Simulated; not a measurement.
The gradient vanishes at this geometry of BF3.

```xyz
4

B      0.0000     0.0000     0.0000
F     -1.1153    -0.6894     0.0018
F      0.0191     1.2147    -0.4933
F      1.0962    -0.5253     0.4915
```
Charge 0, spin multiplicity 1.

Question: Is this stationary point a minimum or a saddle point for PBE0/def2-TZVP, unrestricted? Give the evidence from the Hessian.

Answer: Minimum. Modes (cm⁻¹): 475, 475, 690, 897, 1487, 1487. No other multiplicity that converged ends lower. At this point <S²> = 0.00.
